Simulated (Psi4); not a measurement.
# HF/def2-TZVPP (sweep point 4) run of C2H4B− (SMILES [BH3-]C#C)

Aim: the vertical electron affinity of C2H4B− at HF/def2-TZVPP (sweep point 4), from 2 runs. The job is set up through a Python script.

The calculation is run with Psi4 1.11.

**1. The system as given**

C2H4B− has 7 atoms, charge -1, and is taken as a singlet. SMILES: `[BH3-]C#C`. Geometry: relaxed at GFN2-xTB.

Bond lengths: B1–C2 1.574 Å, C2–C3 1.205 Å, B1–H4 1.231 Å, B1–H5 1.231 Å, B1–H6 1.231 Å, C3–H7 1.061 Å. Angles: B1–C2–C3 179.6°, C2–B1–H4 109.5°, C2–B1–H5 109.5°, C2–B1–H6 109.4°, C2–C3–H7 179.9°, H4–B1–H5 109.4°, H4–B1–H6 109.5°, H5–B1–H6 109.5°.

**2. The energy at HF/def2-TZVPP (sweep point 4)**

Input file run.py:

```python
import psi4

psi4.set_memory(1600000000)
psi4.set_num_threads(1)
psi4.core.set_output_file('output.dat', False)

mol = psi4.geometry("""
-1 1
B     -1.44108625     1.10872121    -0.47708026
C      0.83455975    -0.65416649     0.27453941
C      2.58346348    -1.99163905     0.85580027
H     -3.29415168    -0.19496304    -1.00522091
H     -0.84848703     2.39524676    -2.32169862
H     -1.95975937     2.50585243     1.30827629
H      4.12546110    -3.16905181     1.36538382
units au
symmetry c1
""")

psi4.set_options({
    'basis': 'def2-TZVPP',
    'puream': True,
    'scf_type': 'pk',
})

result, w = psi4.energy('hf', return_wfn=True)
print(f'total energy {result:.8f} hartree = {result * 27.211386:.5f} eV')
```

On the command line:

```
python run.py
```

output.dat:

```text
[...]
  Running in c1 symmetry.
[...]
  Nuclear repulsion =   51.234110011036833
[...]
  Multiplicity = 1
[...]
  Nalpha       = 11
  Nbeta        = 11
[...]
    Number of basis functions: 149
[...]
   @RHF iter   1:  -102.57961165676343   -1.08531e+00   3.11746e-03 ADIIS/DIIS
[...]
   @RHF iter   7:  -102.72693959701039   -9.17572e-07   8.80771e-07 DIIS
[...]
    Orbital Energies [Eh]
    ---------------------
    Doubly Occupied:
       1A    -11.018763     2A    -11.007526     3A     -7.320246
       4A     -0.814764     5A     -0.559860     6A     -0.491045
       7A     -0.295766     8A     -0.252648     9A     -0.252534
      10A     -0.167392    11A     -0.167382
[...]
  @RHF Final Energy:  -102.72693959701039
   => Energetics <=
    Nuclear Repulsion Energy =             51.2341100110368330
    One-Electron Energy =                -243.2261754084452718
    Two-Electron Energy =                  89.2651258003980672
    Total Energy =                       -102.7269395970103858
[...]
 Multipole Moments:
 ------------------------------------------------------------------------------------
     Multipole            Electronic (a.u.)      Nuclear  (a.u.)        Total (a.u.)
 ------------------------------------------------------------------------------------
 L = 1.  Multiply by 2.5417464519 to convert [e a0] to [Debye]
 Dipole X            :          2.4662798           -1.1312279            1.3350519
 Dipole Y            :         -1.9125107            0.8850202           -1.0274905
 Dipole Z            :          0.8147027           -0.3733886            0.4413141
 Magnitude           :                                                    1.7415104
[...]
```

Standard output:

```text
total energy -102.72693960 hartree = -2795.34241 eV
```

It took 13 s on 1 thread of AMD EPYC, shared host; peak memory 1.1 GiB.

**3. Doublet [C2H4B]2−, same level**

Input file run.py:

```python
import psi4

psi4.set_memory(1600000000)
psi4.set_num_threads(1)
psi4.core.set_output_file('run.log', False)

geom = psi4.geometry("""
-2 2
B     -1.44108625     1.10872121    -0.47708026
C      0.83455975    -0.65416649     0.27453941
C      2.58346348    -1.99163905     0.85580027
H     -3.29415168    -0.19496304    -1.00522091
H     -0.84848703     2.39524676    -2.32169862
H     -1.95975937     2.50585243     1.30827629
H      4.12546110    -3.16905181     1.36538382
units bohr
symmetry c1
""")

psi4.set_options(dict(basis='def2-TZVPP', reference='uhf', puream=True, scf_type='pk', maxiter=150))

result = psi4.energy("hf")
print(f'hf energy: {result:.10f} Eh')
```

On the command line:

```
python run.py
```

run.log:

```text
[...]
  Running in c1 symmetry.
[...]
  Nuclear repulsion =   51.234110011036833
[...]
  Multiplicity = 2
[...]
  Nalpha       = 12
  Nbeta        = 11
[...]
    Number of basis functions: 149
[...]
   @UHF iter   1:  -102.04926562431562   -5.54960e-01   4.60609e-03 ADIIS/DIIS
[...]
   @UHF iter  18:  -102.44518381931232   -7.77387e-08   4.14268e-07 DIIS
[...]
   @S^2 Observed:                7.592660695E-01
[...]
    Orbital Energies [Eh]
    ---------------------
    Alpha Occupied:
       1A    -10.827237     2A    -10.818099     3A     -7.193856
       4A     -0.635869     5A     -0.397718     6A     -0.312146
       7A     -0.149970     8A     -0.114812     9A     -0.114723
      10A     -0.001678    11A     -0.001663    12A      0.262725
    Alpha Virtual:
      13A      0.412040    14A      0.430291    15A      0.456583
      16A      0.456698    17A      0.532374    18A      0.532528
      19A      0.595923    20A      0.602664    21A      0.602991
      22A      0.669170    23A      0.720314    24A      0.720412
      25A      0.775876    26A      0.790706    27A      0.849041
[...]
  @UHF Final Energy:  -102.44518381931232
   => Energetics <=
    Nuclear Repulsion Energy =             51.2341100110368330
    One-Electron Energy =                -246.5279506191352539
    Two-Electron Energy =                  92.8486567887861156
    Total Energy =                       -102.4451838193123194
  UHF NO Occupations:
  HONO-2 :   10  A 1.9980388
  HONO-1 :   11  A 1.9980039
[...]
 Multipole Moments:
 ------------------------------------------------------------------------------------
     Multipole            Electronic (a.u.)      Nuclear  (a.u.)        Total (a.u.)
 ------------------------------------------------------------------------------------
 L = 1.  Multiply by 2.5417464519 to convert [e a0] to [Debye]
 Dipole X            :         -1.4442881           -1.1312279           -2.5755160
 Dipole Y            :          1.0777972            0.8850202            1.9628173
 Dipole Z            :         -0.4761394           -0.3733886           -0.8495280
 Magnitude           :                                                    3.3477802
[...]
```

The script printed:

```text
hf energy: -102.4451838193 Eh
```

Run time: 20 s. Hardware: 1 thread of AMD EPYC, shared host; peak memory 1.1 GiB.

**4. Summary of results**

Level: HF/def2-TZVPP (sweep point 4).

| quantity | value |
| --- | --- |
| singlet C2H4B−: total energy | -102.72694 Eh |
| singlet C2H4B−: HOMO energy | -4.55 eV |
| singlet C2H4B−: LUMO energy | 8.03 eV |
| singlet C2H4B−: HOMO–LUMO gap (to an unbound level, set by the basis) | 12.58 eV |
| doublet [C2H4B]2−: total energy | -102.44518 Eh |
| doublet [C2H4B]2−: HOMO energy (highest over α and β) | 7.15 eV |
| doublet [C2H4B]2−: LUMO energy (lowest over α and β) | 11.21 eV |
| doublet [C2H4B]2−: ⟨S²⟩ | 0.759 |
| vertical electron affinity (to the doublet dianion) | -7.667 eV |

In words: The dianion lies 7.67 eV (740 kJ/mol) above the anion: the electron isn't bound at this level, and such a value depends on the basis. Without diffuse functions anions come out too high. Hartree–Fock misses the correlation that binds many anions. The HOMO (doublet [C2H4B]2−) lies at positive energy, 7.15 eV: the electron is unbound at this level or held by a compact basis; values depend on the basis.
